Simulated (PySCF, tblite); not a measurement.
# dimethoxymethane (C3H8O2): a rotation path, then NMR shifts and spin-spin couplings on frames, part 3 of 3

tblite 0.8.0 and PySCF 2.14.0. Atoms count from 0. The steps go on from the part before.

## Step 10: Spin-spin couplings: image 6, B3LYP/pcJ-1

Job settings and geometry (Å):

```
{"job": {"kind": "j", "xc": "B3LYP", "basis": "pcJ-1"}, "charge": 0, "multiplicity": 1}
C     -1.668600    -0.432800     0.018900
O     -1.310400     0.921500    -0.152600
C      0.040900     1.219000     0.027300
O      0.926400     0.498700    -0.778000
C      1.582400    -0.598800    -0.179600
H     -1.323800    -1.036500    -0.826200
H     -2.756300    -0.456600     0.055300
H     -1.264200    -0.839200     0.953400
H      0.325500     1.108700     1.093200
H      0.121000     2.271900    -0.267300
H      2.005500    -0.321600     0.792700
H      0.927000    -1.466000    -0.046900
H      2.390300    -0.867900    -0.858200
```

Level: B3LYP/pcJ-1 indirect spin-spin coupling, non-relativistic, gas phase.

Output:

```text
coarse grid: 10392 points
cycle   1  E = -269.3934165740  dE =  4.756e-01  |g| = 7.877e-01  |ddm| = 2.607e+00
cycle   2  E = -269.2469161547  dE =  1.465e-01  |g| = 1.210e+00  |ddm| = 1.483e+00
cycle   3  E = -269.4995797803  dE = -2.527e-01  |g| = 7.455e-02  |ddm| = 9.826e-01
cycle   4  E = -269.5003816892  dE = -8.019e-04  |g| = 3.031e-02  |ddm| = 4.951e-02
cycle   5  E = -269.5005753881  dE = -1.937e-04  |g| = 8.655e-03  |ddm| = 2.257e-02
cycle   6  E = -269.5005907061  dE = -1.532e-05  |g| = 1.117e-03  |ddm| = 5.713e-03
cycle   7  E = -269.5005909515  dE = -2.454e-07  |g| = 4.184e-04  |ddm| = 1.295e-03
final grid: 99016 points
cycle   8  E = -269.5615253530  dE = -1.527e-04  |g| = 8.572e-03  |ddm| = 2.332e-02
cycle   9  E = -269.5615157031  dE =  9.650e-06  |g| = 1.121e-02  |ddm| = 9.731e-03
cycle  10  E = -269.5615384973  dE = -2.279e-05  |g| = 1.219e-03  |ddm| = 5.753e-03
cycle  11  E = -269.5615387143  dE = -2.170e-07  |g| = 5.599e-04  |ddm| = 1.396e-03
cycle  12  E = -269.5615387791  dE = -6.474e-08  |g| = 5.194e-05  |ddm| = 4.514e-04
cycle  13  E = -269.5615387796  dE = -5.218e-10  |g| = 1.347e-05  |ddm| = 4.947e-05
converged SCF energy = -269.5615387796

Indirect spin-spin couplings (Hz)
  i      j    bonds     total        FC       PSO       DSO        SD
  0 C    1 O    1     23.909    24.761    -0.742    -0.110         -
  0 C    2 C    2     -3.154    -2.866    -0.251    -0.036         -
  0 C    3 O    3     -1.576    -1.573    -0.003     0.000         -
  0 C    5 H    1    149.106   148.104     0.189     0.813         -
  0 C    6 H    1    149.121   148.151     0.237     0.733         -
  0 C    7 H    1    139.005   137.905     0.281     0.819         -
  0 C    8 H    3      2.746     2.742     0.113    -0.109         -
  0 C    9 H    3     11.809    11.883     0.577    -0.651         -
  0 C   11 H    5      0.736     0.763    -0.367     0.340         -
  1 O    2 C    1     29.356    27.504     1.993    -0.141         -
  1 O    4 C    3      0.587     0.517     0.036     0.035         -
  1 O    5 H    2     -3.586    -2.997    -0.714     0.125         -
  1 O    6 H    2    -13.508   -12.773    -0.808     0.073         -
  1 O    7 H    2     -2.534    -1.865    -0.813     0.145         -
  1 O    8 H    2     -3.318    -3.412    -0.013     0.108         -
  1 O    9 H    2    -18.685   -18.703    -0.005     0.023         -
  1 O   10 H    4     -0.832    -0.767    -0.216     0.151         -
  1 O   11 H    4     -0.848    -0.703    -0.190     0.045         -
  2 C    3 O    1     28.801    26.865     2.079    -0.143         -
  2 C    4 C    2     -2.866    -2.469    -0.359    -0.038         -
  2 C    5 H    3      0.640     0.717     0.062    -0.139         -
  2 C    6 H    3     10.764    10.835     0.513    -0.584         -
  2 C    7 H    3      3.200     3.258    -0.130     0.072         -
  2 C    8 H    1    157.407   156.650    -0.460     1.217         -
  2 C    9 H    1    171.336   170.652    -0.456     1.141         -
  2 C   10 H    3      4.432     4.489    -0.130     0.072         -
  2 C   11 H    3      0.165     0.339    -0.046    -0.128         -
  2 C   12 H    3     12.153    12.232     0.492    -0.571         -
  3 O    4 C    1     24.426    25.309    -0.772    -0.110         -
  3 O    5 H    4     -0.287    -0.281     0.120    -0.126         -
  3 O    6 H    4      0.191     0.179    -0.206     0.217         -
  3 O    7 H    4     -0.425    -0.308    -0.155     0.038         -
  3 O    8 H    2     -1.607    -1.654    -0.068     0.115         -
  3 O    9 H    2    -15.125   -15.186     0.007     0.054         -
  3 O   10 H    2     -2.563    -1.825    -0.887     0.148         -
  3 O   11 H    2     -3.725    -3.148    -0.717     0.140         -
  3 O   12 H    2    -13.351   -12.620    -0.798     0.067         -
  4 C    5 H    5      0.812     0.821    -0.174     0.165         -
  4 C    6 H    5      1.004     1.030     0.284    -0.309         -
  4 C    7 H    5      0.694     0.710    -0.195     0.178         -
  4 C    8 H    3      8.613     8.590    -0.110     0.132         -
  4 C    9 H    3      9.706     9.777     0.500    -0.570         -
  4 C   10 H    1    142.402   141.384     0.242     0.776         -
  4 C   11 H    1    146.267   145.270     0.207     0.790         -
  4 C   12 H    1    148.641   147.709     0.211     0.722         -
  5 H    6 H    2    -11.655   -11.658     2.525    -2.522         -
  5 H    7 H    2     -7.864    -7.919     2.374    -2.320         -
  5 H    8 H    4      0.540     0.711     1.242    -1.413         -
  5 H    9 H    4     -0.822    -0.631     1.758    -1.949         -
  6 H    7 H    2    -12.222   -12.206     2.511    -2.528         -
  6 H    8 H    4     -0.461    -0.310     1.493    -1.645         -
  6 H   11 H    6      0.278     0.323     0.732    -0.776         -
  6 H   12 H    6      0.322     0.425     1.262    -1.366         -
  7 H    8 H    4      0.394     0.358    -1.360     1.395         -
  7 H    9 H    4     -0.904    -0.737     1.889    -2.056         -
  7 H   11 H    6      0.173     0.012    -1.958     2.119         -
  7 H   12 H    6      0.166     0.242     0.901    -0.977         -
  8 H    9 H    2     -9.020    -9.098     1.982    -1.904         -
  8 H   10 H    4     -0.416    -0.560    -2.061     2.205         -
  8 H   11 H    4     -0.167    -0.068     0.060    -0.160         -
  8 H   12 H    4     -0.455    -0.316     1.648    -1.787         -
  9 H   11 H    4     -0.538    -0.363     2.049    -2.223         -
 10 H   11 H    2     -8.386    -8.419     2.401    -2.368         -
 10 H   12 H    2    -13.031   -13.006     2.564    -2.590         -
 11 H   12 H    2    -11.645   -11.643     2.518    -2.520         -
```

Wall time 48 s (1 thread, shared host).

This run: J(C2,H8) 164.4 Hz, J(C0,H5) 145.8 Hz, J(O1,C2) 29.1 Hz (means over like pairs).

## Step 11: NMR shieldings: image 8, PBE0/pcSseg-1

Job settings and geometry (Å):

```
{"job": {"kind": "nmr", "xc": "PBE0", "basis": "pcSseg-1", "pop": false}, "charge": 0, "multiplicity": 1}
C     -1.686300    -0.427700     0.075800
O     -1.257000     0.855300    -0.324800
C      0.049900     1.204700     0.006100
O      1.053000     0.600500    -0.754400
C      1.612400    -0.587100    -0.237900
H     -1.315400    -1.208500    -0.595500
H     -2.774300    -0.409800     0.028900
H     -1.370000    -0.647800     1.102400
H      0.234700     1.028000     1.085200
H      0.109500     2.276400    -0.212100
H      1.896900    -0.461200     0.813900
H      0.937400    -1.444300    -0.323300
H      2.504700    -0.778000    -0.832000
```

With the program's defaults for keys left out, this is: GIAO PBE0/pcSseg-1 NMR shielding, non-relativistic, gas phase.

Output:

```text
coarse grid: 10392 points
cycle   1  E = -269.0704369593  dE =  5.266e-01  |g| = 6.985e-01  |ddm| = 2.888e+00
cycle   2  E = -268.9860131012  dE =  8.442e-02  |g| = 9.874e-01  |ddm| = 1.213e+00
cycle   3  E = -269.1576451591  dE = -1.716e-01  |g| = 5.640e-02  |ddm| = 7.538e-01
cycle   4  E = -269.1581507228  dE = -5.056e-04  |g| = 1.871e-02  |ddm| = 3.646e-02
cycle   5  E = -269.1582246546  dE = -7.393e-05  |g| = 6.303e-03  |ddm| = 1.548e-02
cycle   6  E = -269.1582331174  dE = -8.463e-06  |g| = 7.897e-04  |ddm| = 4.354e-03
final grid: 99016 points
cycle   7  E = -269.2094019312  dE = -1.975e-05  |g| = 1.347e-02  |ddm| = 1.960e-02
cycle   8  E = -269.2093742300  dE =  2.770e-05  |g| = 1.858e-02  |ddm| = 1.589e-02
cycle   9  E = -269.2094339951  dE = -5.977e-05  |g| = 1.105e-03  |ddm| = 9.851e-03
cycle  10  E = -269.2094342735  dE = -2.784e-07  |g| = 9.943e-05  |ddm| = 1.015e-03
cycle  11  E = -269.2094342755  dE = -2.013e-09  |g| = 3.228e-05  |ddm| = 1.013e-04
cycle  12  E = -269.2094342757  dE = -2.015e-10  |g| = 1.215e-05  |ddm| = 3.186e-05
converged SCF energy = -269.2094342757

GIAO shielding tensors (ppm)
atom      isotropic    diamagn.    paramagn.     s11        s22        s33       span
  0 C      124.590     246.329    -121.739     92.747    102.561    178.462     85.714
  1 O      262.966     394.471    -131.505    182.196    286.445    320.257    138.062
  2 C       81.357     243.492    -162.136     51.356     86.879    105.835     54.479
  3 O      271.168     395.386    -124.219    190.643    295.992    326.867    136.224
  4 C      122.409     245.758    -123.348     89.224     96.492    181.512     92.288
  5 H       27.744      30.696      -2.952     24.049     26.267     32.916      8.867
  6 H       27.716      28.560      -0.844     23.809     25.678     33.660      9.851
  7 H       28.582      30.603      -2.021     25.952     26.734     33.058      7.106
  8 H       27.558      31.012      -3.454     23.001     28.754     30.918      7.917
  9 H       26.302      28.544      -2.243     21.299     27.061     30.545      9.246
 10 H       28.348      29.947      -1.599     25.214     26.502     33.330      8.116
 11 H       27.845      31.085      -3.240     23.733     27.066     32.735      9.002
 12 H       27.642      28.618      -0.976     23.911     25.350     33.664      9.752
```

Run time: 17 s. Hardware: 1 thread, shared host.

Key values: δ C2 105.6, C4 64.5, C0 62.3, O1 73.1, H9 5.42, H8 4.16 ppm.

## Step 12: Spin-spin couplings: image 8, B3LYP/pcJ-1

Settings changed since step 11:

```diff
@@ -1,2 +1,2 @@
-{"job": {"kind": "nmr", "xc": "PBE0", "basis": "pcSseg-1", "pop": false}, "charge": 0, "multiplicity": 1}
+{"job": {"kind": "j", "xc": "B3LYP", "basis": "pcJ-1"}, "charge": 0, "multiplicity": 1}
 C     -1.686300    -0.427700     0.075800
```

With the program's defaults for keys left out, this is: B3LYP/pcJ-1 indirect spin-spin coupling, non-relativistic, gas phase.

Output:

```text
coarse grid: 10392 points
cycle   1  E = -269.3942457542  dE =  4.799e-01  |g| = 7.893e-01  |ddm| = 2.609e+00
cycle   2  E = -269.2451800471  dE =  1.491e-01  |g| = 1.215e+00  |ddm| = 1.499e+00
cycle   3  E = -269.5011055172  dE = -2.559e-01  |g| = 7.454e-02  |ddm| = 9.942e-01
cycle   4  E = -269.5019021235  dE = -7.966e-04  |g| = 3.086e-02  |ddm| = 4.966e-02
cycle   5  E = -269.5021037142  dE = -2.016e-04  |g| = 8.654e-03  |ddm| = 2.293e-02
cycle   6  E = -269.5021189623  dE = -1.525e-05  |g| = 1.150e-03  |ddm| = 5.733e-03
cycle   7  E = -269.5021192217  dE = -2.594e-07  |g| = 4.354e-04  |ddm| = 1.333e-03
final grid: 99016 points
cycle   8  E = -269.5621499629  dE = -1.410e-04  |g| = 8.281e-03  |ddm| = 1.628e-02
cycle   9  E = -269.5621410154  dE =  8.947e-06  |g| = 1.075e-02  |ddm| = 9.226e-03
cycle  10  E = -269.5621619604  dE = -2.094e-05  |g| = 1.183e-03  |ddm| = 5.547e-03
cycle  11  E = -269.5621621576  dE = -1.972e-07  |g| = 5.661e-04  |ddm| = 1.367e-03
cycle  12  E = -269.5621622240  dE = -6.640e-08  |g| = 3.808e-05  |ddm| = 4.446e-04
cycle  13  E = -269.5621622242  dE = -2.409e-10  |g| = 1.805e-05  |ddm| = 4.200e-05
converged SCF energy = -269.5621622242

Indirect spin-spin couplings (Hz)
  i      j    bonds     total        FC       PSO       DSO        SD
  0 C    1 O    1     24.527    25.364    -0.728    -0.109         -
  0 C    2 C    2     -3.279    -2.905    -0.336    -0.038         -
  0 C    3 O    3     -0.392    -0.402    -0.005     0.014         -
  0 C    5 H    1    147.761   146.744     0.225     0.792         -
  0 C    6 H    1    148.964   148.008     0.231     0.725         -
  0 C    7 H    1    139.434   138.364     0.268     0.802         -
  0 C    8 H    3      5.532     5.532    -0.005     0.005         -
  0 C    9 H    3     13.036    13.115     0.564    -0.643         -
  0 C   11 H    5      0.869     0.898    -0.350     0.321         -
  1 O    2 C    1     29.286    27.086     2.341    -0.141         -
  1 O    4 C    3      0.421     0.360     0.032     0.030         -
  1 O    5 H    2     -3.993    -3.450    -0.676     0.133         -
  1 O    6 H    2    -12.736   -12.029    -0.780     0.073         -
  1 O    7 H    2     -2.353    -1.648    -0.852     0.148         -
  1 O    8 H    2     -2.127    -2.275     0.036     0.113         -
  1 O    9 H    2    -19.009   -19.101     0.064     0.028         -
  1 O   10 H    4     -0.901    -0.813    -0.229     0.141         -
  1 O   11 H    4     -0.840    -0.733    -0.120     0.013         -
  2 C    3 O    1     29.114    27.026     2.231    -0.142         -
  2 C    4 C    2     -3.023    -2.627    -0.358    -0.038         -
  2 C    5 H    3      0.031     0.158     0.043    -0.170         -
  2 C    6 H    3     10.769    10.856     0.484    -0.571         -
  2 C    7 H    3      4.205     4.268    -0.165     0.101         -
  2 C    8 H    1    155.546   154.766    -0.449     1.230         -
  2 C    9 H    1    172.354   171.647    -0.438     1.145         -
  2 C   10 H    3      3.934     3.996    -0.129     0.068         -
  2 C   11 H    3      0.376     0.544    -0.048    -0.120         -
  2 C   12 H    3     11.992    12.073     0.493    -0.574         -
  3 O    4 C    1     24.634    25.515    -0.771    -0.109         -
  3 O    5 H    4     -0.704    -0.688     0.035    -0.052         -
  3 O    7 H    4     -0.633    -0.517    -0.196     0.080         -
  3 O    8 H    2     -1.664    -1.765    -0.013     0.114         -
  3 O    9 H    2    -16.915   -17.022     0.062     0.045         -
  3 O   10 H    2     -2.616    -1.885    -0.880     0.149         -
  3 O   11 H    2     -3.684    -3.139    -0.687     0.141         -
  3 O   12 H    2    -12.976   -12.243    -0.803     0.070         -
  4 C    5 H    5      1.144     1.171    -0.233     0.206         -
  4 C    6 H    5      0.733     0.756     0.277    -0.300         -
  4 C    8 H    3      7.737     7.723    -0.093     0.108         -
  4 C    9 H    3     10.961    11.034     0.524    -0.596         -
  4 C   10 H    1    141.357   140.319     0.258     0.780         -
  4 C   11 H    1    145.851   144.831     0.229     0.791         -
  4 C   12 H    1    149.101   148.166     0.213     0.722         -
  5 H    6 H    2    -11.594   -11.600     2.537    -2.532         -
  5 H    7 H    2     -8.194    -8.241     2.409    -2.362         -
  5 H    8 H    4      0.205     0.360     0.917    -1.072         -
  5 H    9 H    4     -0.784    -0.600     1.964    -2.148         -
  5 H   10 H    6     -0.162    -0.090     0.296    -0.368         -
  5 H   12 H    6      0.244     0.300     0.479    -0.535         -
  6 H    7 H    2    -12.517   -12.494     2.529    -2.552         -
  6 H    8 H    4     -0.342    -0.188     1.421    -1.574         -
  6 H   10 H    6     -0.173    -0.076     1.081    -1.179         -
  6 H   11 H    6      0.435     0.481     0.734    -0.779         -
  6 H   12 H    6      0.547     0.650     1.268    -1.370         -
  7 H    9 H    4     -0.652    -0.491     1.658    -1.819         -
  7 H   11 H    6      0.231     0.174    -1.154     1.212         -
  8 H    9 H    2     -9.650    -9.735     1.999    -1.914         -
  8 H   10 H    4     -0.276    -0.413    -2.041     2.179         -
  8 H   12 H    4     -0.466    -0.322     1.617    -1.761         -
  9 H   10 H    4     -0.222    -0.075     1.246    -1.393         -
  9 H   11 H    4     -0.676    -0.496     2.048    -2.227         -
 10 H   11 H    2     -8.319    -8.358     2.400    -2.360         -
 10 H   12 H    2    -12.825   -12.802     2.568    -2.591         -
 11 H   12 H    2    -11.577   -11.579     2.536    -2.534         -
```

Wall time 39 s (1 thread, shared host).

This run: J(C2,H8) 163.9 Hz, J(C0,H5) 145.4 Hz, J(O1,C2) 29.2 Hz (means over like pairs).

## Step 13: Side by side: NMR shifts

Shifts (ppm) of some atoms, chosen among heavy atoms and hydrogens apart, with basis size and wall time:

```
  frame     C2    C0    C4    H7    H5    O1    O3  functions  time
image 0  101.4  56.7  56.7  3.81  2.98  47.2  47.1        125  24 s
image 2  101.2  56.6  56.9  3.60  3.15  42.1  52.1        125  22 s
image 4  101.9  50.6  65.0  3.22  4.06  38.4  47.2        125  21 s
image 6  104.2  58.0  64.6  2.97  3.90  68.2  52.3        125  22 s
image 8  105.6  62.3  64.5  3.14  3.97  73.1  64.9        125  17 s
```

## Step 14: Side by side: spin-spin couplings

Couplings (Hz), each a mean over the pairs like the one named, with basis size and wall time:

```
  frame  C2–H8  C0–H5  O1–C2  C0–O1  O1–H8  H5–H6  H8–H9  functions  time
image 0  165.1  146.4   28.3   23.3  -11.0  -10.7   -8.2        215  48 s
image 2  166.1  146.3   28.8   23.4  -11.4  -10.9   -7.5        215  53 s
image 4  166.9  146.3   30.1   23.5  -10.9  -10.8   -7.9        215  53 s
image 6  164.4  145.8   29.1   24.2   -9.7  -10.8   -9.0        215  48 s
image 8  163.9  145.4   29.2   24.6   -9.9  -10.8   -9.7        215  39 s
```

## Step 15: What came out

The summary covers parts 1 to 3.

| quantity | value |
| --- | --- |
| barrier | 0.287 eV (6.6 kcal/mol) at image 4 |
| end to end (GFN2-xTB) | 0.175 eV |
| 13C shifts against TMS (PBE0/pcSseg-1, image 0) | 101.4, 56.7, 56.7 ppm |
| 1H shifts against TMS (PBE0/pcSseg-1, image 0) | 4.76, 4.76, 3.81, 3.80, 3.64, 3.63, 2.98, 2.97 ppm |
| 17O shifts against H2O (PBE0/pcSseg-1, image 0) | 47.2, 47.1 ppm |
| largest coupling of the table (B3LYP/pcJ-1, image 0) | 1J(C,H) C2–H8, 165.2 Hz |
| range of the shift of O1 | 38.4 to 73.1 ppm |
| range of J(C2,H8), mean over like pairs | 163.9 to 166.9 Hz |

**Reading.** Along the band the dihedral turns by 142°, and the top (dihedral 9°) lies 6.6 kcal/mol above the start (GFN2-xTB, rough), so at room temperature this motion is fast. The top was not checked by a frequency run. Shifts at one fixed geometry are not the observed spectrum, which averages over the motion. Across the 5 runs the shift of O1 moves most, between 38.4 (image 4) and 73.1 ppm (image 8). The coupling C2–H8, as a mean over pairs of its kind, runs from 163.9 Hz (image 8) to 166.9 Hz (image 4).
